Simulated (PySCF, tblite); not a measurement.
# CH3NO: Lewis adducts, NMR shifts

What do calculations give for the Lewis adducts, NMR shifts of CH3NO (`NC=O`)?

Computed with tblite 0.8.0 and PySCF 2.14.0 and routines of our own; the level stands in each step. Atoms count from 0.

## 1. The starting structure

6 atoms, charge 0, multiplicity 1; geometry from: start built from the parent or by distance geometry.

## 2. Relaxing the molecule with GFN2-xTB

What the job is given:

```
{"job": {"kind": "relax", "xc": "GFN2-xTB", "basis": "xTB"}, "charge": 0, "multiplicity": 1}
N     -0.721900    -0.057700    -0.009900
C      0.682000     0.082300    -0.004400
O      1.453300    -0.829400    -0.448500
H     -1.180200    -0.870100     0.426300
H     -1.286800     0.696100    -0.463500
H      1.059800     0.982700     0.456900
```

Command:

```console
$ OMP_NUM_THREADS=1 python redox_run.py task.json out
```

One launch serves the whole session: the jobs run in the order shown.

Standard output:

```text
step      E/eV     max force
  0    -288.70791    4.820
  1    -288.86425    5.576
  2    -289.02299    1.061
  3    -289.05811    0.703
  4    -289.14712    1.033
  5    -289.24869    1.541
  6    -289.43557    2.608
  7    -289.53049    1.423
  8    -289.55154    1.469
  9    -289.58182    0.450
 10    -289.59196    0.387
 11    -289.60956    0.337
 12    -289.61308    0.281
 13    -289.62724    0.384
 14    -289.63561    0.437
 15    -289.64224    0.189
 16    -289.64351    0.118
 17    -289.64413    0.095
 18    -289.64456    0.069
 19    -289.64498    0.060
 20    -289.64516    0.038
 21    -289.64525    0.030
 22    -289.64531    0.021
 23    -289.64534    0.009
```

Along the way:

```tsv
step	energy from step 0 (eV)	largest force (eV/Å)
0	0.0000	4.8202
1	-0.1563	5.5763
2	-0.3151	1.0615
3	-0.3502	0.7031
4	-0.4392	1.0325
5	-0.5408	1.5406
6	-0.7277	2.6077
7	-0.8226	1.4233
8	-0.8436	1.4692
9	-0.8739	0.4499
10	-0.8840	0.3870
11	-0.9016	0.3374
12	-0.9052	0.2808
13	-0.9193	0.3836
14	-0.9277	0.4369
15	-0.9343	0.1886
16	-0.9356	0.1182
17	-0.9362	0.0954
18	-0.9366	0.0685
19	-0.9371	0.0596
20	-0.9372	0.0383
21	-0.9373	0.0301
22	-0.9374	0.0208
23	-0.9374	0.0092
```

Close pairs (by a distance rule), those that changed most:

```tsv
bond	before (Å)	after (Å)	change (Å)
C1–O2	1.274	1.201	-0.073
N0–C1	1.411	1.347	-0.064
N0–H4	1.046	1.004	-0.042
C1–H5	1.080	1.106	+0.026
N0–H3	1.030	1.008	-0.022
```

The final coordinates are the input of the step that follows.

## 3. Vibrational analysis with GFN2-xTB

What the job is given:

```
{"job": {"kind": "ir", "xc": "GFN2-xTB", "basis": "xTB"}, "charge": 0, "multiplicity": 1}
N     -0.683894    -0.038816    -0.003738
C      0.660418     0.038831    -0.008938
O      1.400822    -0.905617    -0.064558
H     -1.115716    -0.948059    -0.050645
H     -1.272164     0.773216     0.040618
H      1.016779     1.084426     0.044112
```

Standard output:

```text
mode    cm-1     km/mol
  1     321.7    240.99
  2     533.5     11.60
  3     608.1     56.61
  4     957.2      0.13
  5    1019.6     21.19
  6    1242.7     98.92
  7    1361.3      1.76
  8    1463.0     76.60
  9    1795.2    576.62
 10    2778.3    147.69
 11    3459.8     12.08
 12    3543.8      8.18
ZPE 114.149  H(298)-E 126.316  G(298)-E 50.083 kJ/mol  S 255.69 J/(mol K)
```

Which atoms move in the most intense modes:

```tsv
cm⁻¹	km/mol	atoms
322	241.0	H4 66 %, N0 18 %, H3 16 %
608	56.6	H3 53 %, H4 21 %, C1 15 %
1020	21.2	H4 38 %, N0 27 %, H3 18 %, O2 12 %
1243	98.9	C1 43 %, N0 26 %, H3 19 %
1463	76.6	H4 33 %, H3 31 %, N0 17 %
1795	576.6	C1 62 %, O2 34 %
2778	147.7	H5 94 %
3460	12.1	H3 72 %, H4 25 %
```

## 4. Geometry optimisation at PBE0-D3(BJ)/ma-def2-SVP

The job, as its differences from that of step 3:

```diff
@@ -1,2 +1,2 @@
-{"job": {"kind": "ir", "xc": "GFN2-xTB", "basis": "xTB"}, "charge": 0, "multiplicity": 1}
+{"job": {"xc": "PBE0", "basis": "ma-def2-SVP", "d3": "d3bj", "grid": 1, "kind": "geom"}, "charge": 0, "multiplicity": 1}
 N     -0.683894    -0.038816    -0.003738
```

Standard output:

```text
step   0  E = -169.59344666  max force = 0.010096
step   1  E = -169.59380572  max force = 0.001634
step   2  E = -169.59381165  max force = 0.000247
optimisation converged
```

Run time: 2.5 s. Hardware: 1 thread of Intel Xeon 6975P-C, shared host.

Relaxation path:

```tsv
step	energy from step 0 (eV)	largest force component (eV/Å)
0	0.0000	0.5192
1	-0.0098	0.0840
2	-0.0099	0.0127
```

Distances of close pairs at the start and the end, largest changes first:

```tsv
bond	before (Å)	after (Å)	change (Å)
C1–H5	1.106	1.116	+0.010
N0–C1	1.347	1.355	+0.008
C1–O2	1.201	1.209	+0.007
N0–H4	1.004	1.010	+0.007
N0–H3	1.008	1.013	+0.006
```

The end geometry stands in the next job.

```tsv
at the end point	value
point group (found at 0.08 Å tolerance)	Cs
rotational constants (GHz, main isotopes)	73.596, 11.387, 9.861
dipole moment (D)	4.11
```

## 5. Harmonic vibrations (CH3NO): PBE0-D3(BJ)/ma-def2-SVP

What the job is given:

```
{"job": {"xc": "PBE0", "basis": "ma-def2-SVP", "d3": "d3bj", "grid": 2, "kind": "hessian"}, "charge": 0, "multiplicity": 1}
N     -0.690351    -0.055053    -0.006266
C      0.660787     0.046113    -0.007393
O      1.427522    -0.886838    -0.060650
H     -1.122560    -0.970352    -0.053447
H     -1.279007     0.764663     0.039555
H      1.009174     1.105371     0.047233
```

Standard output:

```text
coarse grid: 5096 points
cycle   1  E = -169.4483805162  dE =  4.407e-01  |g| = 7.515e-01  |ddm| = 2.536e+00
cycle   2  E = -168.9005262312  dE =  5.479e-01  |g| = 1.780e+00  |ddm| = 5.459e+00
cycle   3  E = -169.5661099422  dE = -6.656e-01  |g| = 1.303e-01  |ddm| = 4.705e+00
cycle   4  E = -169.5681859802  dE = -2.076e-03  |g| = 8.938e-02  |ddm| = 1.575e-01
cycle   5  E = -169.5698488517  dE = -1.663e-03  |g| = 8.597e-03  |ddm| = 7.015e-02
cycle   6  E = -169.5698643254  dE = -1.547e-05  |g| = 3.428e-03  |ddm| = 1.130e-02
cycle   7  E = -169.5698670869  dE = -2.762e-06  |g| = 7.898e-04  |ddm| = 6.068e-03
final grid: 49528 points
cycle   8  E = -169.5937958994  dE =  3.836e-06  |g| = 1.096e-02  |ddm| = 1.825e-02
cycle   9  E = -169.5937182835  dE =  7.762e-05  |g| = 2.260e-02  |ddm| = 3.148e-02
cycle  10  E = -169.5938194456  dE = -1.012e-04  |g| = 1.082e-03  |ddm| = 2.387e-02
cycle  11  E = -169.5938197019  dE = -2.563e-07  |g| = 1.226e-04  |ddm| = 1.340e-03
cycle  12  E = -169.5938197046  dE = -2.705e-09  |g| = 7.898e-05  |ddm| = 1.748e-04
cycle  13  E = -169.5938197059  dE = -1.314e-09  |g| = 1.302e-05  |ddm| = 6.785e-05
cycle  14  E = -169.5938197060  dE = -4.002e-11  |g| = 1.870e-06  |ddm| = 2.428e-05
converged SCF energy = -169.5938197060

mode    cm-1
  1     318.2
  2     573.1
  3     642.8
  4    1046.8
  5    1058.8
  6    1285.1
  7    1416.7
  8    1598.1
  9    1858.1
 10    2979.2
 11    3617.9
 12    3765.7
ZPE 120.586  H(298)-E 132.588  G(298)-E 56.532 kJ/mol  S 255.09 J/(mol K)
```

Run time: 21 s. Hardware: 1 thread of Intel Xeon 6975P-C, shared host; peak memory 0.87 GiB.

Zero-point energy 120.59 kJ/mol (xTB gave 114.15).

## 6. Geometry optimisation with GFN2-xTB

This step treats HO−, `[OH-]`.

What the job is given:

```
{"job": {"kind": "relax", "xc": "GFN2-xTB", "basis": "xTB"}, "charge": -1, "multiplicity": 1}
O      0.506400    -0.006100    -0.005300
H     -0.500900     0.008700    -0.023000
```

Standard output:

```text
step      E/eV     max force
  0    -127.37934    1.033
  1    -127.39472    0.033
  2    -127.39473    0.004
```

Step by step:

```tsv
step	energy from step 0 (eV)	largest force (eV/Å)
0	0.0000	1.0333
1	-0.0154	0.0330
2	-0.0154	0.0040
```

The bond:

```tsv
bond	before (Å)	after (Å)	change (Å)
O0–H1	1.008	0.979	-0.029
```

The final coordinates are the input of the step that follows.

## 7. Infrared spectrum with GFN2-xTB

What the job is given:

```
{"job": {"kind": "ir", "xc": "GFN2-xTB", "basis": "xTB"}, "charge": -1, "multiplicity": 1}
O      0.492069    -0.005908    -0.005534
H     -0.486556     0.008444    -0.022764
```

Standard output:

```text
mode    cm-1     km/mol
  1    3396.9    247.99
ZPE 20.318  H(298)-E 28.995  G(298)-E -22.457 kJ/mol  S 172.57 J/(mol K)
```

The strongest bands and the atoms that carry them (share of the mass-weighted mode):

```tsv
cm⁻¹	km/mol	atoms
3397	248.0	H1 94 %
```

## 8. Optimising the geometry at PBE0-D3(BJ)/ma-def2-SVP

This step treats HO−, `[OH-]`.

What the job is given:

```
{"job": {"xc": "PBE0", "basis": "ma-def2-SVP", "d3": "d3bj", "grid": 1, "kind": "geom"}, "charge": -1, "multiplicity": 1}
O      0.492069    -0.005908    -0.005534
H     -0.486556     0.008444    -0.022764
```

Standard output:

```text
step   0  E = -75.65555322  max force = 0.013210
step   1  E = -75.65573539  max force = 0.001255
step   2  E = -75.65573891  max force = 0.000104
optimisation converged
```

It took 0.25 s on 1 thread of Intel Xeon 6975P-C, shared host.

The steps of the relaxation:

```tsv
step	energy from step 0 (eV)	largest force component (eV/Å)
0	0.0000	0.6793
1	-0.0050	0.0645
2	-0.0051	0.0053
```

The bond:

```tsv
bond	before (Å)	after (Å)	change (Å)
O0–H1	0.979	0.965	-0.014
```

The next job starts from the end point, and lists it.

```tsv
at the end point	value
point group (found at 0.08 Å tolerance)	Cinfv
rotational constants (GHz, main isotopes)	572.4, 572.4
```

## 9. Harmonic vibrations (HO−): PBE0-D3(BJ)/ma-def2-SVP

What the job is given:

```
{"job": {"xc": "PBE0", "basis": "ma-def2-SVP", "d3": "d3bj", "grid": 2, "kind": "hessian"}, "charge": -1, "multiplicity": 1}
O     -0.080164    -0.301277     0.352455
H      0.085667     0.303806    -0.380751
```

Standard output:

```text
coarse grid: 1712 points
cycle   1  E = -75.4321863696  dE =  1.836e-02  |g| = 9.497e-01  |ddm| = 1.085e+00
cycle   2  E = -74.3598602102  dE =  1.072e+00  |g| = 2.290e+00  |ddm| = 2.788e+00
cycle   3  E = -75.6387766820  dE = -1.279e+00  |g| = 7.132e-02  |ddm| = 2.139e+00
cycle   4  E = -75.6403299250  dE = -1.553e-03  |g| = 1.482e-02  |ddm| = 8.976e-02
cycle   5  E = -75.6403685805  dE = -3.866e-05  |g| = 3.336e-03  |ddm| = 1.491e-02
cycle   6  E = -75.6403705754  dE = -1.995e-06  |g| = 6.823e-04  |ddm| = 1.775e-03
final grid: 16584 points
cycle   7  E = -75.6557259162  dE =  1.002e-06  |g| = 6.534e-03  |ddm| = 8.235e-03
cycle   8  E = -75.6556997314  dE =  2.618e-05  |g| = 1.316e-02  |ddm| = 1.335e-02
cycle   9  E = -75.6557344502  dE = -3.472e-05  |g| = 6.686e-05  |ddm| = 9.132e-03
cycle  10  E = -75.6557344514  dE = -1.223e-09  |g| = 1.914e-05  |ddm| = 9.229e-05
cycle  11  E = -75.6557344515  dE = -8.293e-11  |g| = 1.696e-06  |ddm| = 2.461e-05
converged SCF energy = -75.6557344515

mode    cm-1
  1    3835.8
ZPE 22.943  H(298)-E 31.619  G(298)-E -19.762 kJ/mol  S 172.33 J/(mol K)
```

Wall time 0.76 s (1 thread of Intel Xeon 6975P-C, shared host).

Zero-point energy 22.94 kJ/mol (xTB gave 20.32).

## 10. Single point (CH3NO): wB97X-D3(BJ)/ma-def2-TZVP

Geometry: PBE0-D3(BJ)/ma-def2-SVP.

What the job is given:

```
{"job": {"kind": "sp", "xc": "wB97X", "basis": "ma-def2-TZVP", "d3": "d3bj", "grid": 2}, "charge": 0, "multiplicity": 1}
N     -0.690351    -0.055053    -0.006266
C      0.660787     0.046113    -0.007393
O      1.427522    -0.886838    -0.060650
H     -1.122560    -0.970352    -0.053447
H     -1.279007     0.764663     0.039555
H      1.009174     1.105371     0.047233
```

Standard output:

```text
coarse grid: 5096 points
cycle   1  E = -169.8742725156  dE =  4.921e-01  |g| = 8.358e-01  |ddm| = 1.699e+00
cycle   2  E = -169.7366021963  dE =  1.377e-01  |g| = 1.265e+00  |ddm| = 1.545e+00
cycle   3  E = -170.0175921002  dE = -2.810e-01  |g| = 6.502e-02  |ddm| = 9.458e-01
cycle   4  E = -170.0182879119  dE = -6.958e-04  |g| = 4.130e-02  |ddm| = 5.854e-02
cycle   5  E = -170.0186391347  dE = -3.512e-04  |g| = 6.955e-03  |ddm| = 2.867e-02
cycle   6  E = -170.0186655554  dE = -2.642e-05  |g| = 2.192e-03  |ddm| = 1.443e-02
cycle   7  E = -170.0186695716  dE = -4.016e-06  |g| = 6.359e-04  |ddm| = 7.781e-03
final grid: 49528 points
cycle   8  E = -170.0134176688  dE = -2.237e-05  |g| = 4.581e-03  |ddm| = 2.256e-02
cycle   9  E = -170.0134152711  dE =  2.398e-06  |g| = 6.093e-03  |ddm| = 4.592e-03
cycle  10  E = -170.0134214127  dE = -6.142e-06  |g| = 2.700e-04  |ddm| = 3.204e-03
cycle  11  E = -170.0134214449  dE = -3.218e-08  |g| = 1.503e-04  |ddm| = 4.294e-04
cycle  12  E = -170.0134214513  dE = -6.353e-09  |g| = 5.241e-05  |ddm| = 1.794e-04
converged SCF energy = -170.0134214513
```

It took 1.7 s on 1 thread of Intel Xeon 6975P-C, shared host; peak memory 0.47 GiB.

## 11. Geometry optimisation with GFN2-xTB

This step treats CH4NO−, `NC[O-]`.

What the job is given:

```
{"job": {"kind": "relax", "xc": "GFN2-xTB", "basis": "xTB"}, "charge": -1, "multiplicity": 1}
N     -0.674100    -0.061200    -0.011500
C      0.650100     0.054800    -0.030400
O      1.445000    -0.894500    -0.057500
H     -1.125100    -0.955700    -0.074000
H     -1.282200     0.760800     0.050900
H      0.998200     1.103600     0.038500
H      0.770400     0.108800    -1.114000
```

Standard output:

```text
step      E/eV     max force
  0    -304.29723   10.026
  1    -306.23238    4.098
  2    -306.91689    2.392
  3    -307.32725    1.379
  4    -307.41926    1.217
  5    -307.53176    0.856
  6    -307.55733    0.611
  7    -307.57130    0.384
  8    -307.58952    0.541
  9    -307.60832    0.390
 10    -307.61568    0.348
 11    -307.62198    0.250
 12    -307.62673    0.202
 13    -307.62911    0.193
 14    -307.63053    0.132
 15    -307.63125    0.086
 16    -307.63185    0.108
 17    -307.63277    0.120
 18    -307.63418    0.190
 19    -307.63623    0.216
 20    -307.63893    0.210
 21    -307.64225    0.272
 22    -307.64552    0.235
 23    -307.64781    0.190
 24    -307.64975    0.132
 25    -307.65107    0.096
 26    -307.65214    0.136
 27    -307.65261    0.174
 28    -307.65436    0.118
 29    -307.65630    0.080
 30    -307.63510    0.918
 31    -307.65719    0.078
 32    -307.65755    0.038
 33    -307.65667    0.329
 34    -307.65816    0.028
 35    -307.65840    0.056
 36    -307.65855    0.218
 37    -307.65892    0.116
 38    -307.65930    0.102
 39    -307.65760    0.801
 40    -307.66268    0.047
 41    -307.66633    0.054
 42    -307.65225    0.420
 43    -307.66893    0.193
 44    -307.63170    1.437
 45    -307.67302    0.195
 46    -307.67675    0.217
 47    -307.63291    0.927
 48    -307.67618    0.274
 49    -307.68757    0.638
 50    -307.69663    0.762
 51    -307.73621    0.779
 52    -307.75645    0.468
 53    -307.73942    1.399
 54    -307.76595    0.756
 55    -307.76366    1.033
 56    -307.78412    0.304
 57    -307.78933    0.464
 58    -307.79690    0.450
 59    -307.80498    0.175
 60    -307.80710    0.118
 61    -307.80832    0.191
 62    -307.80965    0.161
 63    -307.81120    0.102
 64    -307.81149    0.053
 65    -307.81160    0.028
 66    -307.81166    0.013
 67    -307.81167    0.008
```

Relaxation path: (not every step is listed)

```tsv
step	energy from step 0 (eV)	largest force (eV/Å)
0	0.0000	10.0257
1	-1.9351	4.0982
2	-2.6197	2.3925
3	-3.0300	1.3790
4	-3.1220	1.2166
5	-3.2345	0.8565
6	-3.2601	0.6113
7	-3.2741	0.3845
8	-3.2923	0.5412
13	-3.3319	0.1931
18	-3.3370	0.1900
23	-3.3506	0.1904
28	-3.3571	0.1178
33	-3.3594	0.3295
38	-3.3621	0.1017
43	-3.3717	0.1931
48	-3.3789	0.2739
53	-3.4422	1.3993
58	-3.4997	0.4504
62	-3.5124	0.1606
63	-3.5140	0.1023
64	-3.5143	0.0530
65	-3.5144	0.0276
66	-3.5144	0.0130
67	-3.5144	0.0081
```

Close pairs (by a distance rule), those that changed most:

```tsv
bond	before (Å)	after (Å)	change (Å)
N0–C1	1.329	1.534	+0.205
C1–H6	1.092	1.150	+0.059
C1–O2	1.238	1.284	+0.045
C1–H5	1.107	1.150	+0.043
N0–H3	1.004	1.021	+0.017
N0–H4	1.024	1.021	-0.004
```

The final coordinates are the input of the step that follows.

(Part 1 of 3 ends here.)
